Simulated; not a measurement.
Input (PBE/def2-TZVPD):

Input:
```yaml
crystal:
  periodic: [false, false, false]
  atoms:
    - {symbol: P, position_ang: [0.00032744, 0.00049281, 0.06308582]}
    - {symbol: H, position_ang: [-0.03026407, 1.34802484, -0.32583010]}
    - {symbol: H, position_ang: [1.18225281, -0.65296472, -0.31649250]}
    - {symbol: H, position_ang: [-1.15690038, -0.70245221, -0.30396469]}
basis:
  gaussian:
    orbitals: def2-TZVPD
hamiltonian:
  xc: {name: PBE}
total_charge: 1
magnetization: {spin_polarized: true, initial_magnetization: 1}
output: {forces: true}
```

Output:

```
Functional definition: PBE
integrals: 0.01 GiB planned
428 factors; their error is unknown
mean field: 0.15 GiB planned
mean field evaluation 1: about -9321.9591 eV, gradient 1.5e1 eV
mean field evaluation 2: about -9322.6154 eV, gradient 1.2e1 eV
mean field evaluation 4: about -9323.2951 eV, gradient 2.3e-1 eV
mean field evaluation 8: about -9323.2784 eV, gradient 1.9e-3 eV
mean field -9323.27839910 eV, -342.6241616220 hartree, gradient 6.7e-5 eV, S^2 0.753548; 0 other end points of the search recorded, 0 dependent functions left out
the calculation of the forces begins
reference -9323.27842912 eV, -342.6241627250 hartree; 9, 8 occupied and 61, 62 virtual orbitals, 428 factors
Total energy: -9323.27842912 eV, -342.6241627250 hartree
Atom 0 at     0.000327     0.000493     0.063086 Å, force     0.000840     0.001286     0.163904 eV/Å
Atom 1 at    -0.030264     1.348025    -0.325830 Å, force    -0.006124     0.275240    -0.056757 eV/Å
Atom 2 at     1.182253    -0.652965    -0.316493 Å, force     0.241384    -0.133213    -0.054853 eV/Å
Atom 3 at    -1.156900    -0.702452    -0.303965 Å, force    -0.236099    -0.143313    -0.052294 eV/Å
Dipole moment:    -0.000400    -0.000597    -0.076629 e Å
```
